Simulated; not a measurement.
Mulliken charges of C3H3ClO, SMILES `C#CC(O)Cl` from r2SCAN/def2-TZVPP (PBE0-D4/def2-TZVP geometry).

```tsv
atom	x (Å)	y (Å)	z (Å)	charge (e)
C1	-0.616	1.082	1.406	0.149
C2	-0.079	0.490	0.513	-0.422
C3	0.563	-0.270	-0.546	0.197
O4	0.237	-1.604	-0.545	-0.296
Cl5	0.150	0.520	-2.135	-0.166
H6	-1.091	1.617	2.195	0.238
H7	1.648	-0.202	-0.483	0.087
H8	-0.719	-1.690	-0.462	0.212
```

By hand: the dipole of these point charges (1 e Å = 4.8032 D).

Σ q r = (-0.311, 0.299, 0.784) e Å, of length 0.895 e Å = 4.30 D.

How does the dipole of the full density compare? (An estimate is asked.)

Computed: (-0.168, 0.001, 0.388) e Å, 2.03 D; the point charges give 2.12 times that, at 19° from its direction.

Point charges leave out the atoms' own dipoles, such as those of lone pairs, and Mulliken's split depends on the basis, so the two needn't agree.

Wall-clock times of runs on this molecule (8 atoms): PBE0-D4/def2-TZVPP single point, 3.2 s; PBE0-D4/def2-TZVP vibrational analysis, 2.2 min. They ran on 2 threads of Arm Neoverse V2. The hosts were shared, so the times are rough. The program was a development build.
